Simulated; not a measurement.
Input file for the program: R-wB97X-V/def2-TZVPPD on CH4 (SMILES C) with ghost functions, monomers drawn apart or pushed together. Files ending in .json are basis or fitting sets from the Basis Set Exchange.

Input:
```yaml
crystal:
  periodic: [false, false, false]
  atoms:
    - {symbol: C, position_ang: [0.04811883, 0.04519970, 4.02860954]}
    - {symbol: H, position_ang: [-0.17355632, 0.71641784, 3.20084849]}
    - {symbol: H, position_ang: [-0.87750203, -0.39007811, 4.40403812]}
    - {symbol: H, position_ang: [0.70773739, -0.74949929, 3.68176469]}
    - {symbol: H, position_ang: [0.53777663, 0.59744154, 4.82975029]}
basis:
  gaussian:
    orbitals: def2-TZVPPD.json
    ghost_atoms:
      - {symbol: C, position_ang: [-1.60499921, -0.46731866, 0.32158920]}
      - {symbol: O, position_ang: [-0.54918887, 0.46505002, 0.15077355]}
      - {symbol: Si, position_ang: [0.94893255, 0.03995944, -0.38285255]}
      - {symbol: H, position_ang: [-2.47913620, 0.07432788, 0.68159089]}
      - {symbol: H, position_ang: [-1.85976373, -0.95630010, -0.62414064]}
      - {symbol: H, position_ang: [-1.34128781, -1.23402990, 1.05663676]}
      - {symbol: H, position_ang: [1.55544454, -0.98859677, 0.50002711]}
      - {symbol: H, position_ang: [1.76148469, 1.27186550, -0.37186646]}
      - {symbol: H, position_ang: [0.88091752, -0.52096294, -1.75675984]}
hamiltonian:
  xc: {name: wB97X-V}
scf: {lower_state_search: off}
```

It printed:

```
WARN dft: RAYON_NUM_THREADS=1 ignored (pool sized by the plan → 1); use --threads N
Functional definition: wB97X-V
these checks for a lower state are left out or cut short: stability, starts, cluster_reference, orbital_swaps, neighbouring_geometries, increment
integrals: 0.39 GiB planned
1362 factors; their error is unknown
integrals: 0.43 GiB planned
464 factors; integrals over basis functions are off by at most 3.3e-5 eV
mean field: 1.85 GiB planned
mean field evaluation 1: about -1100.5133 eV, gradient 3.1e1 eV
mean field evaluation 2: about -1101.6137 eV, gradient 2.0e1 eV
mean field evaluation 4: about -1102.5187 eV, gradient 1.2e-1 eV
mean field evaluation 8: about -1102.5115 eV, gradient 4.2e-2 eV
mean field -1102.51151136 eV, -40.5165507333 hartree, gradient 2.1e-6 eV, S^2 0.000000; 0 other end points of the search recorded, 0 dependent functions left out
reference -1102.51150984 eV, -40.5165506774 hartree; 5, 5 occupied and 327, 327 virtual orbitals, 1362 factors
Total energy: -1102.51150984 eV, -40.5165506774 hartree
Checks for a lower state left out: stability, starts, cluster_reference, orbital_swaps, neighbouring_geometries, increment
```

Self-consistency was reached.

Cost: about 10 core-seconds (a rough figure).
